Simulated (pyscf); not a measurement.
Thermochemistry of product channels of `[F][GeH2][F]` + `[GeH2]` [singlet] on the singlet surface, in eV, from ωB97M-D3(BJ)/def2-TZVP energies (ideal gas, 1 atm, RRHO with modes under 100 cm⁻¹ raised to 100, one conformer, R ln 2 for chiral ones without a mode under 150 cm⁻¹). Single points on ωB97X-D3(BJ)/def2-SVP structures (PySCF, gas phase).

| products | ΔE | ΔH(298 K) | ΔG(298 K) | ΔG(1200 K) |
|---|---|---|---|---|
| `[F][GeH]([F])[GeH]` [singlet] + `[H][H]` | -0.16 | -0.18 | -0.11 | (withheld) |
| `[F][Ge]([F])=[GeH2]` + `[H][H]` | (withheld) | -0.30 | -0.26 | -0.30 |

**Question.** Some entries are withheld; supply them.

**Answer.** 
- `[F][GeH]([F])[GeH]` [singlet] + `[H][H]`, ΔG(1200 K): -0.01
- `[F][Ge]([F])=[GeH2]` + `[H][H]`, ΔE: -0.27

These are energies of the channels, which say nothing of barriers. Elements up to Kr have no core potential and no relativistic terms here.
